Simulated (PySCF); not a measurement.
**singlet C2H3O+: levels of theory compared**

Wanted: a comparison of 6 runs (HF/3-21G, B2PLYP/def2-TZVP, B3LYP/def2-TZVP, BHLYP/def2-TZVP, CAM-B3LYP/def2-TZVP, wB97X/def2-TZVP) of singlet C2H3O+. The job is set up through a Python script.

Program for the calculation: PySCF 2.14.0.

1 further run of the same task is left out (set aside as unsound or not needed).

### 1 The molecule

C2H3O+ has 6 atoms, charge +1, and is taken as a singlet. As SMILES of the parent species, `C[C]=O`. The shape is that of a PBE0-D4/def2-TZVP optimisation. That shape belongs to the parent species and isn't relaxed for this state.

Bond lengths: C1–C2 1.497 Å, C2–O3 1.175 Å, C1–H4 1.091 Å, C1–H5 1.094 Å, C1–H6 1.092 Å. Angles: C1–C2–O3 129.3°, C2–C1–H4 108.7°, C2–C1–H5 111.4°, C2–C1–H6 108.4°, H4–C1–H5 110.6°, H4–C1–H6 107.1°, H5–C1–H6 110.5°.

### 2 The energy at HF/3-21G (run 1)

Input file job.py:

```python
from pyscf import gto

molecule = gto.M(
    atom='''
C     -0.284593     0.682002    -0.465251
C     -0.180091    -1.772185     0.939005
O      1.534080    -2.720828     1.985913
H     -1.756878     1.859113     0.372087
H      1.538426     1.654833    -0.420275
H     -0.850755     0.296876    -2.411480
''',
    unit='bohr',
    basis='3-21g',
    spin=0,
    max_memory=1860,
    charge=1,
    verbose=3,
)

mf = molecule.RHF()
mf.conv_tol = 1e-10
mf.kernel()
if not mf.converged:
    mf = mf.newton().run(mf.mo_coeff, mf.mo_occ)

etot = mf.e_tot
print('E(%s) = %.9f' % ('HF', etot))
```

On the command line:

```sh
$ OMP_NUM_THREADS=1 python job.py
```

What it wrote:

```text
converged SCF energy = -151.13231789489
E(HF) = -151.132317895
```

Wall time 0.87 s (1 thread of Intel Xeon at 2.70GHz, shared host); peak memory 0.12 GiB.

### 3 The energy at B2PLYP/def2-TZVP (run 2)

Input file job.py:

```python
from pyscf import gto, dft, mp

system = gto.Mole()
system.atom = '''
C   -0.150600   0.360900  -0.246200
C   -0.095300  -0.937800   0.496900
O    0.811800  -1.439800   1.050900
H   -0.929700   0.983800   0.196900
H    0.814100   0.875700  -0.222400
H   -0.450200   0.157100  -1.276100
'''
system.max_memory = 1860
system.verbose = 3
system.charge = 1
system.basis = 'def2-tzvp'
system.spin = 0
system.build()

ks = dft.RKS(system, xc='0.53*HF + 0.47*B88, 0.73*LYP')
ks.grids.level = 5
ks.conv_tol = 1e-10
ks.kernel()
if not ks.converged:
    ks = ks.newton().run(ks.mo_coeff, ks.mo_occ)

pt = mp.MP2(ks, frozen=3).run()
e_final = ks.e_tot + 0.27 * pt.e_corr
print('PT2 part  %.8f' % (0.27 * pt.e_corr))
print('Final energy', e_final)
```

On the command line:

```sh
$ OMP_NUM_THREADS=1 python job.py
```

What it wrote:

```text
converged SCF energy = -152.634158170777
E(RMP2) = -153.31370788867  E_corr = -0.67954971789281
E(SCS-RMP2) = -153.303178379428  E_corr = -0.66902020865066
PT2 part  -0.18347842
Final energy -152.81763659460825
```

Wall time 24 s (1 thread of Intel Xeon at 2.70GHz, shared host); peak memory 0.57 GiB.

Run 3 isn't shown in full; the table further down has it.

### 4 The energy at BHLYP/def2-TZVP (run 4)

Input file input.py:

```python
from pyscf import gto, dft

molecule = gto.Mole()
molecule.atom = [
    ('C', (-0.150600, 0.360900, -0.246200)),
    ('C', (-0.095300, -0.937800, 0.496900)),
    ('O', (0.811800, -1.439800, 1.050900)),
    ('H', (-0.929700, 0.983800, 0.196900)),
    ('H', (0.814100, 0.875700, -0.222400)),
    ('H', (-0.450200, 0.157100, -1.276100)),
]
molecule.basis = 'def2-tzvp'
molecule.max_memory = 1860
molecule.spin = 0
molecule.verbose = 3
molecule.charge = 1
molecule.build()

myscf = dft.RKS(molecule, xc='bhandhlyp')
myscf.grids.level = 5
myscf.conv_tol = 1e-10
myscf.kernel()
if not myscf.converged:
    myscf = myscf.newton().run(myscf.mo_coeff, myscf.mo_occ)

etot = myscf.e_tot
print(f'total energy: {etot:.8f} hartree')
```

On the command line:

```sh
$ OMP_NUM_THREADS=1 python input.py
```

What it wrote:

```text
converged SCF energy = -152.836935419688
total energy: -152.83693542 hartree
```

Run time: 24 s. Hardware: 1 thread of Intel Xeon at 2.70GHz, shared host; peak memory 0.57 GiB.

Run 5 isn't shown in full; the table further down has it.

### 5 A single-point energy at wB97X/def2-TZVP (run 6)

Input file job.py:

```python
from pyscf import gto, dft

mol = gto.Mole()
mol.atom = '''
C     -0.150600     0.360900    -0.246200
C     -0.095300    -0.937800     0.496900
O      0.811800    -1.439800     1.050900
H     -0.929700     0.983800     0.196900
H      0.814100     0.875700    -0.222400
H     -0.450200     0.157100    -1.276100
'''
mol.max_memory = 1860
mol.charge = 1
mol.basis = 'def2-tzvp'
mol.verbose = 3
mol.build()

mf = dft.RKS(mol)
mf.xc = 'wb97x'
mf.conv_tol = 1e-10
mf.grids.level = 5
mf.kernel()
if not mf.converged:
    mf = mf.newton().run(mf.mo_coeff, mf.mo_occ)

etot = mf.e_tot
print(f'total energy: {etot:.8f} hartree')
```

On the command line:

```sh
$ OMP_NUM_THREADS=1 python job.py
```

What it wrote:

```text
converged SCF energy = -152.887509497912
total energy: -152.88750950 hartree
```

It took 36 s on 1 thread of Intel Xeon at 2.70GHz, shared host; peak memory 0.57 GiB.

### 6 The series

| run | level | frozen core orbitals | integration grid | energy (Eh) | HOMO energy (eV) | LUMO energy (eV) | HOMO–LUMO gap (eV) | wall time |
| --- | --- | --- | --- | --- | --- | --- | --- | --- |
| 1 | HF/3-21G | – | – | -151.132318 | -22.64 | -7.09 | 15.55 | 0.87 s |
| 2 | B2PLYP/def2-TZVP | 3 | 5 | -152.817637 | -20.09 | -9.72 | 10.37 | 24 s |
| 3 | B3LYP/def2-TZVP | – | 5 | -152.933569 | -18.42 | -11.60 | 6.82 | 24 s |
| 4 | BHLYP/def2-TZVP | – | 5 | -152.836935 | -20.14 | -10.10 | 10.04 | 24 s |
| 5 | CAM-B3LYP/def2-TZVP | – | 5 | -152.857285 | -20.13 | -10.06 | 10.07 | 35 s |
| 6 | wB97X/def2-TZVP | – | 5 | -152.887509 | -21.14 | -8.84 | 12.30 | 36 s |

### 7 Summary of results

| quantity | value |
| --- | --- |
| run 6: total energy | -152.88751 Eh |
| run 6: HOMO energy | -21.14 eV |
| run 6: LUMO energy | -8.84 eV |
| run 6: HOMO–LUMO gap | 12.30 eV |

What this shows: The HOMO–LUMO gap runs from 6.82 eV (B3LYP/def2-TZVP) to 15.55 eV (HF/3-21G). The two ends differ in method and basis. Totals of different functionals can't be ranked against each other. All runs together took 2.4 min, the longest 36 s.
